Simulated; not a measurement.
Input file for the program: R-B97M-V/def2-TZVPPD on CH4 (SMILES C) with ghost functions. Files ending in .json are basis or fitting sets from the Basis Set Exchange.

Input:
```yaml
crystal:
  periodic: [false, false, false]
  atoms:
    - {symbol: C, position_ang: [0.02743030, -0.00824191, 0.12951029]}
    - {symbol: H, position_ang: [-0.21483922, -1.06688245, 0.21922513]}
    - {symbol: H, position_ang: [-0.37781956, 0.53287977, 0.98270348]}
    - {symbol: H, position_ang: [1.10976027, 0.11449448, 0.09975830]}
    - {symbol: H, position_ang: [-0.40412800, 0.38253489, -0.79103829]}
basis:
  gaussian:
    orbitals: def2-TZVPPD.json
    ghost_atoms:
      - {symbol: C, position_ang: [0.22792503, -0.58473639, 3.76126702]}
      - {symbol: F, position_ang: [-0.45893002, 0.61283966, 3.59416859]}
      - {symbol: H, position_ang: [-0.45003108, -1.41102172, 3.54468791]}
      - {symbol: H, position_ang: [1.07295219, -0.60354392, 3.07270244]}
      - {symbol: H, position_ang: [0.57870479, -0.64483679, 4.79220424]}
hamiltonian:
  xc: {name: B97M-V}
scf: {lower_state_search: off}
```

It printed:

```
WARN dft: RAYON_NUM_THREADS=1 ignored (pool sized by the plan → 1); use --threads N
Functional definition: B97M-V
these checks for a lower state are left out or cut short: stability, starts, cluster_reference, orbital_swaps, neighbouring_geometries, increment
integrals: 0.11 GiB planned
914 factors; their error is unknown
mean field: 1.02 GiB planned
mean field evaluation 1: about -1097.6432 eV, gradient 4.8e1 eV
mean field evaluation 2: about -1094.6465 eV, gradient 5.5e1 eV
mean field evaluation 4: about -1102.9096 eV, gradient 1.3e-1 eV
mean field evaluation 8: about -1102.8969 eV, gradient 4.6e-1 eV
mean field evaluation 16: about -1102.8971 eV, gradient 1.7e-5 eV
mean field -1102.89712061 eV, -40.5307216120 hartree, gradient 2.6e-6 eV, S^2 0.000000; 0 other end points of the search recorded, 0 dependent functions left out
reference -1102.89716505 eV, -40.5307232450 hartree; 5, 5 occupied and 228, 228 virtual orbitals, 914 factors
Total energy: -1102.89716505 eV, -40.5307232450 hartree
Checks for a lower state left out: stability, starts, cluster_reference, orbital_swaps, neighbouring_geometries, increment
```

Self-consistency was reached.

Cost: about 4 core-seconds (a rough figure).
